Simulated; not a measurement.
Dielectric constant ε0 (ions relaxed) of solids drawn from the class of oxides, at two levels: LDA (plane waves, PAW), and PBEsol (plane waves, PAW).

```json
[
 {"solid": "rock-salt MgO", "LDA": "9.77", "PBEsol": "10.4", "shift (%)": "+6.4"},
 {"solid": "B2O3 (P3₁21, No. 152)", "LDA": "6.22", "PBEsol": "5.48", "shift (%)": "-11.9"},
 {"solid": "corundum Cr2O3", "LDA": "20.3", "PBEsol": "16.3", "shift (%)": "-19.7"},
 {"solid": "MgCO3 (R-3c, No. 167)", "LDA": "6.59", "PBEsol": "6.91", "shift (%)": "+4.9"},
 {"solid": "ZnWO4 (P2/c, No. 13)", "LDA": "17.9", "PBEsol": "18.9", "shift (%)": "+5.6"},
 {"solid": "antiferromagnetic (type II) rock-salt NiO", "LDA": "47.4", "PBEsol": "31.9", "shift (%)": "-33"}
]
```

The shifts run from -33 % to +6.4 %, with a median of -3.5 %.

Of 6 rows, PBEsol is the larger in 3 and the smaller in 3.

Database compounds that came out metallic weren't drawn.

The program's runs of these crystals have no spin polarisation, but for corundum Cr2O3, antiferromagnetic (type II) rock-salt NiO.

Density-functional runs with spin start from opposed moments for corundum Cr2O3, opposed moments for antiferromagnetic (type II) rock-salt NiO.

Spin–orbit coupling is left out, also for the solids with elements from indium on (ZnWO4); its size isn't shown.

Each level is taken at its own relaxed cell. The program's density-functional and Hartree–Fock values are scalar-relativistic unless marked +SOC, with PAW data made under PBE.

The program is a code for electronic structure.
